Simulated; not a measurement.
# SiN2H4: trial inputs and their diagnosis

3 inputs were typed for SiN2H4. Each is run as it stands; the log then has to tell whether the result can be used.

Method: the settings change from run to run; program: unnamed code, Gaussian basis.

1 further run of the same task is left out (it didn't finish).

## 1. The geometry

An earlier PBE0-D4 in a triple-zeta def2 set relaxation fixed the geometry.

SMILES `N[Si]N`, 7 atoms, charge 0, spin multiplicity 1.

Atoms are counted from 1 here; the program's logs count them from 0.

Bond lengths: N1–Si2 1.716 Å, N1–H4 1.006 Å, N1–H5 1.009 Å, Si2–N3 1.716 Å, N3–H6 1.009 Å, N3–H7 1.006 Å. Angles: Si2–N1–H4 120.3°, Si2–N1–H5 127.8°, H4–N1–H5 111.9°, N1–Si2–N3 100.2°, Si2–N3–H6 127.8°, Si2–N3–H7 120.3°, H6–N3–H7 111.9°.

## 2. Attempt 1

The input, in.yaml:

```yaml
crystal:
  periodic: [true, true, true]
  atoms:
    - {symbol: N, position_ang: [-1.218366, 0.317985, -0.353355]}
    - {symbol: Si, position_ang: [-0.179970, -1.046295, -0.427165]}
    - {symbol: N, position_ang: [1.224757, -0.398304, 0.315683]}
    - {symbol: H, position_ang: [-2.153868, 0.263686, -0.720632]}
    - {symbol: H, position_ang: [-1.015868, 1.229536, 0.029693]}
    - {symbol: H, position_ang: [1.357754, 0.533141, 0.680891]}
    - {symbol: H, position_ang: [2.046861, -0.967749, 0.429186]}
basis:
  gaussian: {orbitals: def2-TZVP}
magnetization: {spin_polarized: true, initial_magnetization: 0}
hamiltonian: {xc: {name: RPBE}}
scf: {lower_state_search: full}
```

On the command line:

```console
> dft run in.yaml --threads 4 --pin off --events-out ev --progress --plain --max-ram 10444MiB
```

The program printed:

```text
Error: YAML parse error: error: line 2 column 3: crystal: missing field `lattice` (a structure is typed as `lattice` and `atoms`, a molecule's as `atoms` in Å alone, or read from a run's directory, `checkpoint`)
 --> <input>:2:3
  |
1 | crystal:
2 |   periodic: [true, true, true]
  |   ^ crystal: missing field `lattice` (a structure is typed as `lattice` and `atoms`, a molecule's as `atoms` in Å alone, or read from a run's directory, `checkpoint`)
3 |   atoms:
4 |     - {symbol: N, position_ang: [-1.218366, 0.317985, -0.353355]}
  |
```

Wall time 0.05 s (4 threads of Arm Neoverse V1, shared host).

**Diagnosis.** The program refused the input. The molecule is marked periodic without a cell. Cure: set periodic to false, or give a lattice.

## 3. Attempt 2

The input, in.yaml:

```yaml
crystal:
  periodic: [false, false, false]
  atoms:
    - {symbol: N, position_ang: [-1.218366, 0.317985, -0.353355]}
    - {symbol: Si, position_ang: [-0.179970, -1.046295, -0.427165]}
    - {symbol: N, position_ang: [1.224757, -0.398304, 0.315683]}
    - {symbol: H, position_ang: [-2.153868, 0.263686, -0.720632]}
    - {symbol: H, position_ang: [-1.015868, 1.229536, 0.029693]}
    - {symbol: H, position_ang: [1.357754, 0.533141, 0.680891]}
    - {symbol: H, position_ang: [2.046861, -0.967749, 0.429186]}
basis:
  gaussian: {orbitals: aug-cc-pVDZ, fitting: {mean_field: def2-universal-jkfit}}
hamiltonian: {xc: {name: B2PLYP}, dispersion: rvv10}
output: {forces: true}
```

Same command.

The program printed:

```text
Error: invalid value for `hamiltonian.dispersion`: this functional's text states its nonlocal part
```

It took 0.05 s on 4 threads of Arm Neoverse V1, shared host.

Diagnosis: The program refused the input. The dispersion term doesn't go with the functional. Cure: leave the dispersion key out, or pick one that has parameters for this functional.

## 4. Attempt 3

The input, in.yaml:

```yaml
crystal:
  periodic: [true, true, true]
  atoms:
    - {symbol: N, position_ang: [-1.218366, 0.317985, -0.353355]}
    - {symbol: Si, position_ang: [-0.179970, -1.046295, -0.427165]}
    - {symbol: N, position_ang: [1.224757, -0.398304, 0.315683]}
    - {symbol: H, position_ang: [-2.153868, 0.263686, -0.720632]}
    - {symbol: H, position_ang: [-1.015868, 1.229536, 0.029693]}
    - {symbol: H, position_ang: [1.357754, 0.533141, 0.680891]}
    - {symbol: H, position_ang: [2.046861, -0.967749, 0.429186]}
basis:
  gaussian: {orbitals: STO-3G}
total_charge: -1
magnetization: {spin_polarized: true, initial_magnetization: 1}
hamiltonian: {xc: {name: PBE-QIDH}}
scf: {lower_state_search: full}
output: {forces: true}
```

Same command.

The program printed:

```text
Error: YAML parse error: error: line 2 column 3: crystal: missing field `lattice` (a structure is typed as `lattice` and `atoms`, a molecule's as `atoms` in Å alone, or read from a run's directory, `checkpoint`)
 --> <input>:2:3
  |
1 | crystal:
2 |   periodic: [true, true, true]
  |   ^ crystal: missing field `lattice` (a structure is typed as `lattice` and `atoms`, a molecule's as `atoms` in Å alone, or read from a run's directory, `checkpoint`)
3 |   atoms:
4 |     - {symbol: N, position_ang: [-1.218366, 0.317985, -0.353355]}
  |
```

Wall time 0.05 s (4 threads of Arm Neoverse V1, shared host).

What is wrong: The program refused the input. The molecule is marked periodic without a cell. It also asks for charge -1 and multiplicity 2, another species or state than the molecule above. Fix: set periodic to false, or give a lattice, and set charge and spin to those of the species named.

## 5. Summary

| attempt | level | ended | cause | time |
| --- | --- | --- | --- | --- |
| 1 | RPBE/def2-TZVP | refused | the molecule is marked periodic without a cell | 0.05 s |
| 2 | B2PLYP/aug-cc-pVDZ | refused | the dispersion term doesn't go with the functional | 0.05 s |
| 3 | PBE-QIDH/STO-3G | refused | the molecule is marked periodic without a cell | 0.05 s |

In words: 3 refused. A refusal costs next to no computing time.
